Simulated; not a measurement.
Job for the program: R-wB97M-V/def2-TZVPPD on CH3Cl (SMILES CCl). Files ending in .json are basis or fitting sets from the Basis Set Exchange.

Input:
```yaml
crystal:
  periodic: [false, false, false]
  atoms:
    - {symbol: C, position_ang: [-0.64849717, -0.93590725, -0.17722569]}
    - {symbol: Cl, position_ang: [0.28490368, 0.60188261, -0.15698502]}
    - {symbol: H, position_ang: [-1.61082673, -0.73619874, -0.63785512]}
    - {symbol: H, position_ang: [-0.08566876, -1.66041782, -0.75727151]}
    - {symbol: H, position_ang: [-0.76877939, -1.26738331, 0.84976868]}
basis:
  gaussian:
    orbitals: def2-TZVPPD.json
hamiltonian:
  xc: {name: wB97M-V}
scf: {lower_state_search: off}
```

Output:

```
WARN dft: RAYON_NUM_THREADS=1 ignored (pool sized by the plan → 1); use --threads N
Functional definition: wB97M-V
these checks for a lower state are left out or cut short: stability, starts, cluster_reference, orbital_swaps, neighbouring_geometries, increment
integrals: 0.06 GiB planned
678 factors; their error is unknown
integrals: 0.09 GiB planned
181 factors; integrals over basis functions are off by at most 2.6e-5 eV
mean field: 0.55 GiB planned
mean field evaluation 1: about -13607.0878 eV, gradient 2.1e1 eV
mean field evaluation 2: about -13607.6321 eV, gradient 1.4e1 eV
mean field evaluation 4: about -13608.0529 eV, gradient 4.7e-1 eV
mean field evaluation 8: about -13608.0644 eV, gradient 2.0e-2 eV
mean field -13608.06444672 eV, -500.0871445395 hartree, gradient 9.5e-6 eV, S^2 0.000000; 0 other end points of the search recorded, 0 dependent functions left out
reference -13608.06450680 eV, -500.0871467475 hartree; 13, 13 occupied and 126, 126 virtual orbitals, 678 factors
Total energy: -13608.06450680 eV, -500.0871467475 hartree
Checks for a lower state left out: stability, starts, cluster_reference, orbital_swaps, neighbouring_geometries, increment
```

The run converged.

Cost: very roughly 2.1 core-seconds.
